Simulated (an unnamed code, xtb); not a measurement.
**C3H5Cl2F: 5 structures ranked**

5 gas-phase structures of C3H5Cl2F, from a drawn sample of its isomers (lower ones may exist). Each was relaxed with GFN2-xTB; where two conformers were screened, the lower at r2SCAN-D4/def2-SVP is listed:

A. `F[C@H](Cl)CCCl`, a singlet
B. `C[C@](F)(Cl)CCl`, a singlet
C. `C[C@@H](Cl)[C@@H](F)Cl`, a singlet
D. `FC[C@H](Cl)CCl`, a singlet
E. `FCCC(Cl)Cl`, a singlet

Question: Make a reasoned guess at their ranking by r2SCAN-D4/def2-SVP single-point energy.

Answer: Calculated order at r2SCAN-D4/def2-SVP: B (0.0), C (2.5), A (4.5), D (8.2), E (8.9) kcal/mol. Less than 1 kcal/mol parts D and E, so the order within that pair means little.

Energies above the lowest of each column, in kcal/mol; the last columns are at B3LYP/def2-SVP geometries:

```json
{"structure": "B", "GFN2-xTB": "0.0", "HF/STO-3G": "0.0", "r2SCAN-D4/def2-SVP": "0.0", "B3LYP/def2-SVP": "0.0", "CCSD(T)/def2-SVP + ΔMP2/def2-TZVPP": "0.0"}
{"structure": "C", "GFN2-xTB": "2.2", "HF/STO-3G": "2.1", "r2SCAN-D4/def2-SVP": "2.5", "B3LYP/def2-SVP": "2.2", "CCSD(T)/def2-SVP + ΔMP2/def2-TZVPP": "2.4"}
{"structure": "A", "GFN2-xTB": "2.7", "HF/STO-3G": "1.6", "r2SCAN-D4/def2-SVP": "4.5", "B3LYP/def2-SVP": "3.0", "CCSD(T)/def2-SVP + ΔMP2/def2-TZVPP": "3.5"}
{"structure": "D", "GFN2-xTB": "3.8", "HF/STO-3G": "8.0", "r2SCAN-D4/def2-SVP": "8.2", "B3LYP/def2-SVP": "6.1", "CCSD(T)/def2-SVP + ΔMP2/def2-TZVPP": "5.3"}
{"structure": "E", "GFN2-xTB": "2.3", "HF/STO-3G": "9.3", "r2SCAN-D4/def2-SVP": "8.9", "B3LYP/def2-SVP": "6.8", "CCSD(T)/def2-SVP + ΔMP2/def2-TZVPP": "6.5"}
```

Every level run on B puts it lowest or level with the lowest. Flexible structures stand in one conformer each, not always the lowest. ΔMP2 is the change of the MP2 energy from the smaller to the larger basis.

Over these structures GFN2-xTB departs from r2SCAN-D4/def2-SVP by 2.3 kcal/mol on average once a common shift is removed. The r2SCAN-D4/def2-SVP energy: about 2.5 s on a shared host (unnamed code).

Hardware used for the timed runs behind this: 2 threads of Arm Neoverse V1. The machines were shared with other jobs. The unnamed code was a development build.
